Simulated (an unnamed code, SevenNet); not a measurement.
Zinc-blende AlN (metastable phase): enthalpy of formation by level of theory

No measured value is used here. Values are static-lattice energies at 0 K against fcc Al and N₂ gas, without zero-point or thermal terms. For the unnamed-code rows, a second code gives values lower by about 0.08 eV per N atom, so small differences between SevenNet and unnamed-code rows mean little.

| level (code) | value (eV/atom) |
|---|---|
| SevenNet-l3i5 (SevenNet) | -1.436 |
| LDA (unnamed code) | -1.679 |
| PBE (unnamed code) | -1.347 |
| PBEsol (unnamed code) | -1.446 |
| PBE-D3(BJ) (unnamed code) | -1.438 |
| PBE-D4 (unnamed code) | -1.473 |
| r²SCAN (unnamed code) | -1.607 |
| HSE06 (unnamed code) | -1.479 |
| PBE0 (unnamed code) | -1.494 |

SevenNet-l3i5: a reference is a gas molecule, outside the model's training data. HSE06, PBE0: hybrids on metals are sensitive to the k mesh and can open a false gap. Values are at the level's own relaxed cell; PBE0 at the r²SCAN cell. The unnamed code's density-functional and Hartree–Fock values are scalar-relativistic unless marked +SOC, with PAW data made under PBE.

Machine-learned potentials (SevenNet-l3i5) are trained on DFT data, which may include these solids.
